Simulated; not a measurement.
## Counterpoise correction, worked out

The pair of HCN (SMILES C#N, atoms 1–3) and CO2 (SMILES O=C=O, atoms 4–6), both closed shells, in one local arrangement (a lower one may exist), relaxed at PBE0-D4/def2-TZVP:

```tsv
atom	x (Å)	y (Å)	z (Å)
C1	-0.1198	0.0074	-1.7487
N2	0.9856	-0.0915	-1.4644
H3	-1.1531	0.1000	-2.0067
O4	1.1750	-0.1004	2.1432
C5	0.0984	-0.0055	1.7363
O6	-0.9862	0.0900	1.3403
```

Program: an electronic-structure code. Basis: def2-TZVPPD. Cores are frozen in the correlated methods.

CCSD(T) total energies in eV:

| system | geometry | basis functions | energy |
| --- | --- | --- | --- |
| pair | pair | all | -7663.23623 |
| HCN | as in the pair | all (partner as ghosts) | -2538.25050 |
| CO2 | as in the pair | all (partner as ghosts) | -5124.92130 |
| HCN | as in the pair | its own | -2538.24364 |
| CO2 | as in the pair | its own | -5124.91479 |
| HCN | free (PBE0-D4 minimum) | its own | -2538.24348 |
| CO2 | free (PBE0-D4 minimum) | its own | -5124.91564 |

Problem. Work out the interaction energy with and without the counterpoise correction, the superposition error, and the binding energy from the relaxed fragments.

Solution. Without correction: -7663.23623 − (-2538.24364) − (-5124.91479) = -0.07780 eV.
With correction (each fragment in the whole basis): -7663.23623 − (-2538.25050) − (-5124.92130) = -0.06443 eV = -1.49 kcal/mol.
The superposition error is the difference, 0.01337 eV, 17 % of the uncorrected value: each fragment borrows its partner's functions.
Deformation from the free shapes: -0.00016 eV for HCN and 0.00085 eV for CO2 (a small negative value is possible, since the free shapes are minima of another method).
Binding energy from relaxed fragments: -0.06443 + (-0.00016) + 0.00085 = -0.06374 eV = -1.47 kcal/mol (electronic, without zero-point energy; negative means bound). For comparison, the corrected interaction energy by CCSD(T) at an estimated basis limit (MP2 extrapolated from triple and quadruple zeta, plus CCSD(T) − MP2 in triple zeta) is -0.072 eV; triple zeta with the correction binds less.

No T1 diagnostic of these runs exceeds 0.019.

For scale, one of the runs: CCSD(T)/def2-TZVPPD, 208 basis functions, launched by `dft run in.yaml --threads 4 --pin off --events-out ev --progress --plain --max-ram 9574MiB`. Time: 64 s of wall clock on 4 CPU threads of an Arm Neoverse V1; the host was shared. Peak host memory: 3 GiB.
